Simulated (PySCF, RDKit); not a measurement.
Isomers of C4H6. All species are isolated molecules in the gas phase. Strings in code marks are SMILES.

Quantity: electronic energy of isomers of C4H6 relative to `C#CCC`, in kcal/mol. Force-field values (RDKit) are differences of steric energies, which aren't made for comparing isomers with other bonds.

Level 1: B3LYP/6-31G* // CAM-B3LYP-D3(BJ)/def2-TZVP (PySCF)
Level 2: PBE/6-31G* // CAM-B3LYP-D3(BJ)/def2-TZVP (PySCF)
Level 3: HF/6-31G* // CAM-B3LYP-D3(BJ)/def2-TZVP (PySCF)
Level 4: UFF, relaxed from the DFT geometry (RDKit)

| species | level 2 | level 3 | level 4 |
|---|---|---|---|
| `C1[C@H]2C[C@@H]12` | 3.06 | 16.9 | 518.0 |
| `C=C1CC1` | -2.10 | 7.12 | 173.9 |

**Question.** What does level 1 give for each?

**Answer.** 
- `C1[C@H]2C[C@@H]12`: 11.4
- `C=C1CC1`: 2.49
